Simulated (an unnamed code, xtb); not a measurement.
Breaking the B1–H2 bond in BH3 (SMILES B) (multiplicity 1 held, fragments rigid). Energies count from the point at 1.189 Å.
Geometry at that point (charge 0, multiplicity 1):
```json
[
 {"atom": "B", "x (Å)": "0.0000", "y (Å)": "0.0000", "z (Å)": "0.0000"},
 {"atom": "H", "x (Å)": "-0.1273", "y (Å)": "1.1826", "z (Å)": "-0.0014"},
 {"atom": "H", "x (Å)": "-0.9604", "y (Å)": "-0.7015", "z (Å)": "-0.0150"},
 {"atom": "H", "x (Å)": "1.0877", "y (Å)": "-0.4811", "z (Å)": "0.0164"}
]
```

Unrestricted levels (U-) break spin symmetry where that is lower. Active spaces are followed from a long bond inwards. Full CI gives the lowest state of the spin. Left out are points that failed, MP2 points that dive below the minimum, coupled-cluster points behind a jump of the amplitudes or a sharp parting from full CI or MRCI, small-basis points behind a change of solution, and semi-empirical points at long bonds. Curves can end on different states.

Correlated levels freeze the cores.

Programs: unnamed code; xtb for the GFN methods.  The GFN methods have no spin term and hold the electronic entropy of 300 K.

Energies in kJ/mol.

```tsv
R (Å)	GFN2-xTB	U-MP2/cc-pVDZ	CASSCF(2,2)/cc-pVDZ	SC-NEVPT2 on CASSCF(2,2)/cc-pVDZ	FIC-NEVPT4(SD) on CASSCF(2,2)/cc-pVDZ	FCI/cc-pVDZ
0.952	94	119	127	123	121	121
1.070	12	27	31	29	28	28
1.189	0	0	0	0	0	0
1.308	18	11	6	8	9	9
1.427	49	42	31	36	38	39
1.606	106	108	87	95	100	100
1.784	169	180	147	160	166	167
2.081	268	321	238	257	265	267
2.379	354	389	307	330	340	342
2.736	432	418	359	386	396	398
3.211	497	430	390	419	429	431
3.806	left out	433	401	430	441	443
```

Doubts at one or more of the structures used: a spin-contaminated determinant (U-MP2/cc-pVDZ).
